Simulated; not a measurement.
The gradient vanishes at this geometry of CH4 (point group D4h).

```xyz
5

C      0.0000     0.0000     0.0000
H      1.0904     0.0000     0.0000
H      0.0000     1.0904     0.0000
H     -1.0904     0.0000     0.0000
H      0.0000    -1.0904     0.0000
```
Charge 0, spin multiplicity 1.

**Question.** Is this stationary point a minimum or a saddle point for frozen-core CCSD(T)/def2-TZVP, restricted as run? Give the evidence from the Hessian.

**Answer.** Saddle of order 4, 4722i, 992i, 781i, 781i cm⁻¹. Vibrational wavenumbers (cm⁻¹): 4722i, 992i, 781i, 781i, 1264, 2966 (the lowest ones). The lowest imaginary mode moves mainly H2, H3, H4, H5. Stepping along it and relaxing lowers the energy by 140.4 kcal/mol: the bonds are kept, in a shape that is tetrahedral (that point against this one: sorted bond angles differing by up to 71°), and the point group is then Td (minimum). At the first point: 4722i cm⁻¹ is unusually large. Such a value often points to a nearby crossing of states or a determinant near an instability, so its size should be read with caution, although the mean-field stability check here found a minimum.
